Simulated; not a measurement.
Input (PBE0/def2-TZVPD):

Input:
```yaml
crystal:
  periodic: [false, false, false]
  atoms:
    - {symbol: Si, position_ang: [-0.00208985, 0.00098185, 0.08026338]}
    - {symbol: H, position_ang: [0.00076796, 1.40657062, -0.39205880]}
    - {symbol: H, position_ang: [1.23601882, -0.70198617, -0.33410250]}
    - {symbol: H, position_ang: [-1.20752894, -0.71833034, -0.39752608]}
basis:
  gaussian:
    orbitals: def2-TZVPD
hamiltonian:
  xc: {name: PBE0}
total_charge: -1
```

Output:

```
Functional definition: PBE0
integrals: 0.01 GiB planned
449 factors; their error is unknown
mean field: 0.13 GiB planned
mean field evaluation 1: about -7922.0596 eV, gradient 5.9e0 eV
mean field evaluation 2: about -7922.1390 eV, gradient 2.7e0 eV
mean field evaluation 4: about -7922.1544 eV, gradient 1.3e-1 eV
mean field evaluation 8: about -7922.1584 eV, gradient 1.2e-2 eV
mean field -7922.15839321 eV, -291.1339511185 hartree, gradient 5.4e-5 eV, S^2 0.000000; 0 other end points of the search recorded, 0 dependent functions left out
reference -7922.15841941 eV, -291.1339520816 hartree; 9, 9 occupied and 61, 61 virtual orbitals, 449 factors
Total energy: -7922.15841941 eV, -291.1339520816 hartree
```
